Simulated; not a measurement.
Two isomers of C4H8O: A = `CCC1CO1`, B = `C=COCC`.

Isolated molecules relaxed with PBE0-D4/def2-TZVP; ΔE leaves out vibrations. CBS: MP2 limit from def2 TZ/QZ plus the TZ coupled-cluster correction, frozen cores. Functionals use def2-TZVPP. B3LYP here is the variant with VWN-RPA as its local correlation; programs differ in this. Each species was taken in one conformer, which may not be the lowest.

Q: Which is lower in electronic energy at CCSD(T)/CBS, and by how much? (Estimate.)

A: the program gave: B, by 26.3 kJ/mol.

Q: Give E(B) − E(A) in kJ/mol with PBE0-D4, CCSD/def2-TZVPP, B2PLYP, MP2/def2-TZVPP, CCSD(T)/def2-TZVPP, B3LYP-D4, B3LYP. (Best estimate.)

A: the program gave: PBE0-D4 -16.4, CCSD/def2-TZVPP -24.4, B2PLYP -31.8, MP2/def2-TZVPP -16.4, CCSD(T)/def2-TZVPP -25.2, B3LYP-D4 -37.2, B3LYP -37.3. None reverses the order clearly.

Q: Does the order hold for the free energy at 298.15 K (harmonic terms from PBE0-D4)? (An estimate is asked.)

A: The calculation gave: Yes: G(B) − G(A) = -28.6 kJ/mol, for one conformer each.

Largest T1 diagnostic: 0.012.

In def2-TZVPP, CCSD(T) changes the Hartree–Fock value by +14.4 kJ/mol (the triples alone add −0.7 kJ/mol) and MP2 changes it by +23.2 kJ/mol. Leaving LDA and LC-ωPBE aside and taking each functional with its dispersion term where it has one, the values, not all of them listed here, spread over 28.5 kJ/mol, from BLYP-D4 to PBE-QIDH.

Wall times of runs on species here (13 atoms): LC-wPBE/def2-TZVPP single point, 1.4 s; PBE0-D4/def2-TZVPP single point (2 runs), 1.4 to 2.7 s each; PBE0-D4/def2-TZVP relaxation (2 runs), 11 to 18 s each; CCSD(T)/def2-TZVPP single point (2 runs), 51 s to 3.4 min each. They ran on 4 threads of Arm Neoverse V1 or Intel Xeon 6975P-C. The hosts were shared, so the times are rough. The program was a development build.
